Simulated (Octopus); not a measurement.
**A workflow on SiH2O (oxosilane)**

We compute energy and gradient (PZ81 LDA), then the response to a field (PZ81 LDA), then energy and forces (PZ81 LDA), then energy and forces (PZ81 LDA), then energy and forces (PZ81 LDA), then energy and forces (PZ81 LDA), then energy and forces (PZ81 LDA) of SiH2O (oxosilane). The setting varied is the grid spacing. 

Program for the calculation: Octopus 16.4.

9 further runs of the same task are left out: 9 set aside as unsound or not needed.

## Step 1: The molecule

The species is SiH2O (4 atoms), meant as a singlet with charge 0. As SMILES, `O=[SiH2]`. Geometry: relaxed at PBE0-D4/def2-TZVP.

Bond lengths: O1–Si2 1.516 Å, Si2–H3 1.485 Å, Si2–H4 1.486 Å. Angles: O1–Si2–H3 124.0°, O1–Si2–H4 124.0°, H3–Si2–H4 111.9°.

## Step 2: Energy and gradient at PZ81 LDA (scalar, in the pseudopotentials, standard potentials, box margin 7 angstrom, extra states 0, grid spacing 0.19 angstrom, mix field default) (run 1)

geometry.xyz reads:

```xyz
4

O     -0.283200     0.413500     1.469525
Si    -0.006700     0.009800     0.034925
H      0.439900    -1.346000    -0.376175
H     -0.150000     0.922700    -1.128275
```

Command:

```bash
$ OMP_NUM_THREADS=1 octopus > gs.log
```

The program printed:

```text
Version                : 16.4
************************** Calculation Mode **************************
Input: [CalculationMode = gs]
Input: [SpinComponents = unpolarized]
******************************* Space ********************************
Octopus will run in 3 dimension(s).
Octopus will treat the system as periodic in 0 dimension(s).
Input: [AllElectronType = no]
Input: [PseudopotentialSet = standard]
Reading Coordinates from geometry.xyz
****************************** Species *******************************
  Species 'O'
    type             : pseudopotential
    file format      : PSF
    valence charge   : 6.0
    atomic number    :   8
    form on file     : semilocal
    orbital origin   : calculated
    lmax             : 1
    llocal           : 0
    projectors per l : 1
    total projectors : 1
    application form : kleinman-bylander
    orbitals         :  9
    bound orbitals   :  4
  Species 'Si'
    type             : pseudopotential
    file format      : PSF
    valence charge   : 4.0
    atomic number    :  14
    form on file     : semilocal
    orbital origin   : calculated
    lmax             : 2
    llocal           : 0
    projectors per l : 1
    total projectors : 2
    application form : kleinman-bylander
    orbitals         : 16
    bound orbitals   :  4
  Species 'H'
    type             : pseudopotential
    file format      : PSF
    valence charge   : 1.0
    atomic number    :   1
    form on file     : semilocal
    orbital origin   : calculated
    lmax             : 0
    llocal           : 0
    projectors per l : 1
    total projectors : 0
    application form : local
    orbitals         : 16
    bound orbitals   :  1
***************************** Symmetries *****************************
Symmetry elements : (sigma)
Symmetry group    : Cs
Input: [CurvMethod = curv_affine]
Input: [DerivativesStencil = stencil_star]
Input: [SmearingFunction = semiconducting]
Input: [SymmetrizeDensity = no]
******************************* States *******************************
Total electronic charge  =       12.000
Number of states         =        6
States block-size        =        4
************************** Parallelization ***************************
Info: Octopus will run in *serial*
******************************** Grid ********************************
Simulation Box:
  Type = minimum
  Radius  [A] =   7.000
Main mesh:
  Spacing [A] = ( 0.190, 0.190, 0.190)    volume/point [A^3] =      0.00686
  # inner mesh =     301463
  # total mesh =     383456
  Grid Cutoff [eV] =  1041.634699    Grid Cutoff [Ry] =    76.558745
Input: [StatesPack = yes]
Input: [StatesOrthogonalization = cholesky_serial]
**************************** Theory Level ****************************
Input: [TheoryLevel = kohn_sham]
Exchange-correlation:
  Exchange
    Slater exchange (LDA)
  Correlation
    Perdew & Zunger (Modified) (LDA)
****************************** Hartree *******************************
Input: [DressedOrbitals = no]
The chosen Poisson solver is 'interpolating scaling functions'
Input: [FilterPotentials = filter_TS]
Info: Pseudopotential for O
  Radii for localized parts:
    local part     =  1.3 A
    non-local part =  0.9 A
    orbitals       =  3.8 A
Info: Pseudopotential for Si
  Radii for localized parts:
    local part     =  1.3 A
    non-local part =  1.3 A
    orbitals       =  5.7 A
Info: Pseudopotential for H
  Radii for localized parts:
    local part     =  1.1 A
    non-local part =  0.0 A
    orbitals       =  4.6 A
Input: [RelativisticCorrection = non_relativistic]
Input: [DFTULevel = dft_u_none]
Input: [MagneticConstrain = 0]
****************** Approximate memory requirements *******************
Mesh
  global  :       2.9 MiB
  local   :      11.7 MiB
  total   :      14.6 MiB
States
  real    :      17.6 MiB (par_kpoints + par_states + par_domains)
  complex :      35.1 MiB (par_kpoints + par_states + par_domains)
Info: Generating external potential
      done.
Input: [InteractionTiming = timing_exact]
Info: Octopus initialization completed.
Info: Starting calculation mode.
Info: Allocating ground state wave-functions
      Block       1 contains       4 states:       1 -       4
      Block       2 contains       2 states:       5 -       6
Info: Ground-state allocation done.
Info: Could not find 'restart/gs' directory for restart.
Info: No restart information will be read.
** Warning:
**   Unable to read wavefunctions.
**   Starting from scratch!
**************************** Eigensolver *****************************
Input: [Eigensolver = cg]
Input: [Preconditioner = pre_filter]
Input: [PreconditionerFilterFactor = 0.5000]
Input: [SubspaceDiagonalization = standard]
Input: [MixField = potential] (what to mix during SCF cycles)
Input: [MixingScheme = broyden]
Info: Mixing uses    4 steps and restarts after   20 steps.
Input: [LCAOStart = lcao_states]
Input: [LCAOScaleFactor = 1.000]
Input: [LCAOMaximumOrbitalRadius = 10.58 A]
Info: Double-precision storage for     4 extra orbitals will be allocated.
Info: Unnormalized total charge =     11.999403
Info: Renormalized total charge =     12.000000
Info: Setting up Hamiltonian.
Info: Performing initial LCAO calculation with     10 orbitals.
Info: Getting Hamiltonian matrix elements.
Eigenvalues [eV]
 #st  Spin   Eigenvalue      Occupation
   1   --   -28.222916       2.000000
   2   --   -15.008430       2.000000
   3   --   -12.803365       2.000000
   4   --   -12.706036       2.000000
   5   --   -12.643976       2.000000
   6   --   -10.037027       2.000000
Info: Ground-state restart information will be written to 'restart/gs'.
Info: SCF using real wavefunctions.
Info: Starting SCF iteration.
*********************** SCF CYCLE ITER #    1 ************************
 etot  = -6.95732077E+02 abs_ev   =  6.19E+00 rel_ev   =  3.28E-02
 ediff =        2.56E+01 abs_dens =  3.42E+00 rel_dens =  2.85E-01
Converged eigenvectors: 0
#  State  Eigenvalue [eV]  Occupation    Error
      1      -28.526120    2.000000   ( 4.0E-02)
      2      -15.505273    2.000000   ( 5.9E-02)
      3      -13.396196    2.000000   ( 5.7E-02)
      4      -13.221826    2.000000   ( 4.3E-02)
      5      -13.030587    2.000000   ( 4.3E-02)
      6      -10.837920    2.000000   ( 6.4E-02)
                                                                     ^
*********************** SCF CYCLE ITER #    2 ************************
 etot  = -6.01117920E+02 abs_ev   =  3.64E+01 rel_ev   =  2.39E-01
 ediff =        3.48E+00 abs_dens =  1.45E+00 rel_dens =  1.21E-01
Converged eigenvectors: 0
#  State  Eigenvalue [eV]  Occupation    Error
      1      -23.835960    2.000000   ( 3.4E-02)
      2      -14.505621    2.000000   ( 4.9E-02)
      3      -11.346911    2.000000   ( 6.8E-02)
      4       -9.684993    2.000000   ( 2.2E-02)
      5       -8.856938    2.000000   ( 4.9E-02)
      6       -8.075067    2.000000   ( 3.6E-02)
                                                                     ^
[eigenvalue tables of the cycles between left out]
*********************** SCF CYCLE ITER #    3 ************************
 etot  = -5.71511155E+02 abs_ev   =  9.46E+00 rel_ev   =  6.61E-02
 ediff =        1.09E+00 abs_dens =  5.09E-01 rel_dens =  4.24E-02
*********************** SCF CYCLE ITER #    4 ************************
 etot  = -5.94757385E+02 abs_ev   =  4.08E+00 rel_ev   =  2.77E-02
 ediff =        8.54E-01 abs_dens =  5.44E-01 rel_dens =  4.54E-02
*********************** SCF CYCLE ITER #    5 ************************
 etot  = -5.78030822E+02 abs_ev   =  9.00E+00 rel_ev   =  6.51E-02
 ediff =        6.15E-01 abs_dens =  2.34E-01 rel_dens =  1.95E-02
*********************** SCF CYCLE ITER #    6 ************************
 etot  = -5.75338165E+02 abs_ev   =  5.50E-01 rel_ev   =  3.96E-03
 ediff =        9.90E-02 abs_dens =  9.04E-02 rel_dens =  7.54E-03
*********************** SCF CYCLE ITER #    7 ************************
 etot  = -5.73819614E+02 abs_ev   =  1.86E-01 rel_ev   =  1.34E-03
 ediff =        5.58E-02 abs_dens =  3.73E-02 rel_dens =  3.11E-03
*********************** SCF CYCLE ITER #    8 ************************
 etot  = -5.73848307E+02 abs_ev   =  8.41E-02 rel_ev   =  6.07E-04
 ediff =        1.05E-03 abs_dens =  8.05E-03 rel_dens =  6.71E-04
*********************** SCF CYCLE ITER #    9 ************************
 etot  = -5.74998752E+02 abs_ev   =  3.80E-01 rel_ev   =  2.73E-03
 ediff =        4.23E-02 abs_dens =  1.86E-02 rel_dens =  1.55E-03
*********************** SCF CYCLE ITER #   10 ************************
 etot  = -5.74770596E+02 abs_ev   =  1.11E-01 rel_ev   =  8.03E-04
 ediff =        8.38E-03 abs_dens =  3.94E-03 rel_dens =  3.28E-04
*********************** SCF CYCLE ITER #   11 ************************
 etot  = -5.74468021E+02 abs_ev   =  8.56E-02 rel_ev   =  6.17E-04
 ediff =        1.11E-02 abs_dens =  5.27E-03 rel_dens =  4.39E-04
*********************** SCF CYCLE ITER #   12 ************************
 etot  = -5.74412852E+02 abs_ev   =  3.14E-03 rel_ev   =  2.26E-05
 ediff =        2.03E-03 abs_dens =  1.25E-03 rel_dens =  1.05E-04
*********************** SCF CYCLE ITER #   13 ************************
 etot  = -5.74470955E+02 abs_ev   =  1.89E-02 rel_ev   =  1.36E-04
 ediff =        2.14E-03 abs_dens =  1.02E-03 rel_dens =  8.50E-05
*********************** SCF CYCLE ITER #   14 ************************
 etot  = -5.74451593E+02 abs_ev   =  7.77E-03 rel_ev   =  5.60E-05
 ediff =        7.12E-04 abs_dens =  3.37E-04 rel_dens =  2.81E-05
*********************** SCF CYCLE ITER #   15 ************************
 etot  = -5.74423323E+02 abs_ev   =  8.11E-03 rel_ev   =  5.84E-05
 ediff =        1.04E-03 abs_dens =  4.88E-04 rel_dens =  4.07E-05
*********************** SCF CYCLE ITER #   16 ************************
 etot  = -5.74429602E+02 abs_ev   =  2.99E-03 rel_ev   =  2.16E-05
 ediff =        2.31E-04 abs_dens =  9.42E-05 rel_dens =  7.85E-06
*********************** SCF CYCLE ITER #   17 ************************
 etot  = -5.74431949E+02 abs_ev   =  4.84E-04 rel_ev   =  3.49E-06
 ediff =        8.63E-05 abs_dens =  4.66E-05 rel_dens =  3.89E-06
*********************** SCF CYCLE ITER #   18 ************************
 etot  = -5.74430292E+02 abs_ev   =  5.03E-04 rel_ev   =  3.63E-06
 ediff =        6.09E-05 abs_dens =  2.94E-05 rel_dens =  2.45E-06
*********************** SCF CYCLE ITER #   19 ************************
 etot  = -5.74430087E+02 abs_ev   =  3.49E-05 rel_ev   =  2.51E-07
 ediff =        7.54E-06 abs_dens =  9.63E-06 rel_dens =  8.03E-07
*********************** SCF CYCLE ITER #   20 ************************
 etot  = -5.74430866E+02 abs_ev   =  2.35E-04 rel_ev   =  1.70E-06
 ediff =        2.86E-05 abs_dens =  1.35E-05 rel_dens =  1.13E-06
*********************** SCF CYCLE ITER #   21 ************************
 etot  = -5.74431014E+02 abs_ev   =  2.53E-06 rel_ev   =  1.83E-08
 ediff =        5.42E-06 abs_dens =  4.26E-06 rel_dens =  3.55E-07
*********************** SCF CYCLE ITER #   22 ************************
 etot  = -5.74430849E+02 abs_ev   =  4.72E-05 rel_ev   =  3.40E-07
 ediff =        6.06E-06 abs_dens =  2.85E-06 rel_dens =  2.37E-07
*********************** SCF CYCLE ITER #   23 ************************
 etot  = -5.74430845E+02 abs_ev   =  2.42E-06 rel_ev   =  1.74E-08
 ediff =        1.49E-07 abs_dens =  5.57E-07 rel_dens =  4.64E-08
Converged eigenvectors: 0
#  State  Eigenvalue [eV]  Occupation    Error
      1      -22.665011    2.000000   ( 8.9E-08)
      2      -13.103495    2.000000   ( 5.8E-08)
      3       -9.803359    2.000000   ( 2.5E-08)
      4       -8.643440    2.000000   ( 1.4E-07)
      5       -8.140899    2.000000   ( 1.8E-07)
      6       -6.994718    2.000000   ( 7.4E-08)
                                                                     ^
*********************** SCF CYCLE ITER #   24 ************************
 etot  = -5.74430877E+02 abs_ev   =  6.65E-06 rel_ev   =  4.80E-08
 ediff =        1.20E-06 abs_dens =  6.86E-07 rel_dens =  5.71E-08
Converged eigenvectors: 0
#  State  Eigenvalue [eV]  Occupation    Error
      1      -22.665012    2.000000   ( 7.2E-08)
      2      -13.103495    2.000000   ( 4.7E-08)
      3       -9.803359    2.000000   ( 2.6E-08)
      4       -8.643441    2.000000   ( 1.2E-07)
      5       -8.140900    2.000000   ( 1.4E-07)
      6       -6.994719    2.000000   ( 6.9E-08)
                                                                     ^
Info: SCF converged in   24 iterations
** Warning:
**   Some of the states are not fully converged!
Info: Number of matrix-vector products:       1824
Octopus emitted 2 warnings.
```

It took 34 s on 1 thread of Intel Xeon Platinum 8488C (Sapphire Rapids), shared host; peak memory 0.23 GiB.

[end of part 1 of 3]
